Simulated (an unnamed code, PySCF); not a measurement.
This unnamed-code input computes a CCSD(T)/cc-pVDZ energy:

Unnamed-code input:
```yaml
crystal:
  periodic: [false, false, false]
  atoms:
    - {symbol: N, position_ang: [0.67821943, 0.21322225, 0.19325834]}
    - {symbol: C, position_ang: [-0.46105180, -0.14494793, -0.13137652]}
    - {symbol: H, position_ang: [-0.64365366, -1.11460559, -0.61374944]}
    - {symbol: H, position_ang: [-1.33757157, 0.49173741, 0.04920014]}
basis:
  gaussian:
    orbitals: cc-pVDZ
magnetization: {spin_polarized: true, initial_magnetization: 1}
correlation: {method: ccsd_t, electrons: outside_noble_gas}
```

Q: Write an input for the same energy in PySCF and say what it gives.

A: 
```python
from pyscf import gto, scf, mp, cc as ccmod

mol = gto.M(
    atom='''
    N     0.67821943    0.21322225    0.19325834
    C    -0.46105180   -0.14494793   -0.13137652
    H    -0.64365366   -1.11460559   -0.61374944
    H    -1.33757157    0.49173741    0.04920014
    ''',
    basis='cc-pvdz',
    charge=0,
    spin=1,
    verbose=4,
)

mf = scf.UHF(mol)
mf.conv_tol = 1e-10
mf.max_cycle = 100
mf.kernel()
mo, _, stable, _ = mf.stability(return_status=True)
if not stable:
    mf.kernel(mf.make_rdm1(mo, mf.mo_occ))
mp2 = mp.MP2(mf, frozen=2).run()
cc = ccmod.CCSD(mf, frozen=2)
cc.max_cycle = 100
cc.kernel()
et = cc.ccsd_t()
print(f'E(CCSD(T)) = {cc.e_tot + et:.9f}')
```
It gives -93.73273 Eh, and the unnamed code -93.73273 Eh, a difference of 0.00 mEh.

It need not be the lowest isomer of its formula.
